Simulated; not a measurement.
Input:

Input:
```yaml
crystal:
  periodic: [false, false, false]
  atoms:
    - {symbol: C, position_ang: [1.26685564, 0.06866209, -0.09502111]}
    - {symbol: C, position_ang: [0.00340786, -0.07066892, 0.38584788]}
    - {symbol: C, position_ang: [-1.26850322, -0.03449626, -0.09152220]}
    - {symbol: H, position_ang: [1.52547013, -0.14430834, -1.14291967]}
    - {symbol: H, position_ang: [2.10459149, 0.36655019, 0.53354538]}
    - {symbol: H, position_ang: [-1.54432028, 0.53520516, -0.99135246]}
    - {symbol: H, position_ang: [-2.09630303, -0.53842847, 0.40489928]}
basis:
  gaussian:
    orbitals: cc-pVQZ
hamiltonian:
  xc: pbe
total_charge: -1
magnetization: {spin_polarized: true, initial_magnetization: 1}
correlation: {method: rpa, electrons: outside_noble_gas}
```

Q: What final total energy does it print?

A: -116.69960 Eh (RPA@PBE/cc-pVQZ). The basis has 285 functions.
